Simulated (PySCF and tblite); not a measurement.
Values are calculated unless marked as measured or tabulated.
C₅H₁₀O, numbered as in [CH3:1][C@H:2]([OH:3])[CH:4]1[CH2:5][CH2:6]1.

Free energies: B3LYP-D3(BJ)/def2-TZVP (IEF-PCM, chloroform) on GFN2-xTB structures plus GFN2-xTB thermal terms, symmetry and mirror images included. Conformers within 2.5 kcal/mol (GFN2-xTB free energy) were kept, 4 at most. Couplings: B3LYP/6-31G* with pcJ-1 on H (gas phase; spin-dipole term only for pairs with B, N, F, Si or P). Couplings are for ¹H. H–H couplings come out 0.1 to 0.9 Hz lower than with pcJ-1 on all atoms. Of two unlike H on one atom, a is the less shielded (B3LYP/pcSseg-1 (IEF-PCM, chloroform)). (PySCF 2.14, tblite 0.8.)

Torsions listed: C1–C2–O3–H3, O3–C2–C4–C5.

```tsv
conformer	shape	weight %
1	-172°, 154°	81.1
2	52°, 157°	14.2
3	-66°, -80°	2.5
4	-59°, 27°	2.2
```

Dihedral angles along the coupling paths:

```json
{"coupling": "³J(H2,H3)", "conformer": "1", "dihedral (°)": "70"}
{"coupling": "³J(H2,H3)", "conformer": "2", "dihedral (°)": "-68"}
{"coupling": "³J(H2,H3)", "conformer": "3", "dihedral (°)": "177"}
{"coupling": "³J(H2,H3)", "conformer": "4", "dihedral (°)": "-177"}
{"coupling": "³J(H2,H4)", "conformer": "1", "dihedral (°)": "179"}
{"coupling": "³J(H2,H4)", "conformer": "2", "dihedral (°)": "-176"}
{"coupling": "³J(H2,H4)", "conformer": "3", "dihedral (°)": "-52"}
{"coupling": "³J(H2,H4)", "conformer": "4", "dihedral (°)": "57"}
{"coupling": "³J(H4,H5b)", "conformer": "1", "dihedral (°)": "-145"}
{"coupling": "³J(H4,H5b)", "conformer": "2", "dihedral (°)": "-145"}
{"coupling": "³J(H4,H5b)", "conformer": "3", "dihedral (°)": "-146"}
{"coupling": "³J(H4,H5b)", "conformer": "4", "dihedral (°)": "-145"}
{"coupling": "³J(H4,H5a)", "conformer": "1", "dihedral (°)": "-1"}
{"coupling": "³J(H4,H5a)", "conformer": "2", "dihedral (°)": "-2"}
```

**Question.** What are these vicinal couplings in each conformer, and averaged?

**Answer.** 
| coupling | conformer | dihedral (°) | J (Hz) | average (Hz) |
| --- | --- | --- | --- | --- |
| ³J(H2,H3) | 1 | 70 | 0.1 | 0.9 |
| ³J(H2,H3) | 2 | -68 | 0.5 | 0.9 |
| ³J(H2,H3) | 3 | 177 | 15.4 | 0.9 |
| ³J(H2,H3) | 4 | -177 | 16.0 | 0.9 |
| ³J(H2,H4) | 1 | 179 | 8.2 | 8.0 |
| ³J(H2,H4) | 2 | -176 | 8.1 | 8.0 |
| ³J(H2,H4) | 3 | -52 | 5.0 | 8.0 |
| ³J(H2,H4) | 4 | 57 | 2.7 | 8.0 |
| ³J(H4,H5b) | 1 | -145 | 4.6 | 4.7 |
| ³J(H4,H5b) | 2 | -145 | 4.7 | 4.7 |
| ³J(H4,H5b) | 3 | -146 | 5.3 | 4.7 |
| ³J(H4,H5b) | 4 | -145 | 5.0 | 4.7 |
| ³J(H4,H5a) | 1 | -1 | 9.5 | 9.5 |
| ³J(H4,H5a) | 2 | -2 | 9.5 | 9.5 |

For its torsions the set is small; conformers may be missing.

The run behind this (16 atoms in its input) took 1.7 min on one thread of AMD EPYC 9R45. The host was shared with other jobs.
